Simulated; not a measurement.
System: antifluorite Na₂Se. Method: r²SCAN+rVV10 (PAW).

Run with plane-wave cutoff 560 eV, 8×8×8 k mesh, Fermi–Dirac smearing 0.01 eV, scalar-relativistic PAW data made under PBE.

Cell (relaxed at this level):

```
Na2Se
1.0
    0.00000     3.37520     3.37520
    3.37520     0.00000     3.37520
    3.37520     3.37520     0.00000
Na Se
2 1
Direct
  0.25000   0.25000   0.25000
  0.75000   0.75000   0.75000
  0.00000   0.00000   0.00000
```

Estimate the bulk modulus B0, band gap and pressure derivative B′ of the bulk modulus that the calculation returns.


- bulk modulus B0: 27.2 GPa
- band gap: 2.64 eV (direct)
- pressure derivative B′ of the bulk modulus: 4.3

Spin–orbit coupling is not included.

Computed values are for the static lattice.

It cost about 2.4 core-minutes (a rough figure) of CPU time.
